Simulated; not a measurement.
Pulling on the C1–H2 bond in CH (multiplicity 2 held). Energies count from the point at 1.124 Å.


R- and RO- levels are restricted; in cc, def2 and unpolarised 6-31G sets they are followed outwards from rest. Unrestricted levels (U-) break spin symmetry where that is lower. Full CI gives the lowest state of the spin. Curves can end on different states.

Cores are frozen in the correlated methods.

Programs: an electronic-structure code (Gaussian orbitals). Values without a source in brackets are computed.

Energies in eV.

| R (Å) | RO-HF/cc-pVDZ | RO-SCS-MP2/cc-pVDZ | U-CCSD/cc-pVDZ | FCI/cc-pVDZ |
|---|---|---|---|---|
| 0.899 | 1.20 | 1.32 | 1.36 | 1.36 |
| 1.011 | 0.22 | 0.28 | 0.30 | 0.31 |
| 1.124 | 0.00 | 0.00 | 0.00 | 0.00 |
| 1.236 | 0.18 | 0.12 | 0.09 | 0.09 |
| 1.348 | 0.56 | 0.44 | 0.39 | 0.38 |
| 1.517 | 1.29 | 1.09 | 0.97 | 0.95 |
| 1.685 | 2.06 | 1.77 | 1.57 | 1.52 |
| 1.966 | 3.27 | 2.81 | 2.42 | 2.31 |
| 2.247 | 4.32 | 3.64 | 2.92 | 2.81 |
| 2.584 | 5.37 | 4.35 | 3.15 | 3.10 |
| 3.034 | 6.46 | 4.82 | 3.22 | 3.23 |
| 3.595 | 7.44 | 4.76 | 3.23 | 3.27 |
| 4.494 | 8.37 | 3.64 | 3.23 | 3.28 |

Doubts at one or more of the structures used: a restricted determinant that unrestricted orbitals would lower (RO-HF/cc-pVDZ, RO-SCS-MP2/cc-pVDZ); a spin-contaminated determinant (U-CCSD/cc-pVDZ); T1 above 0.05 (U-CCSD/cc-pVDZ).

The program is a quantum-chemistry and plane-wave code.
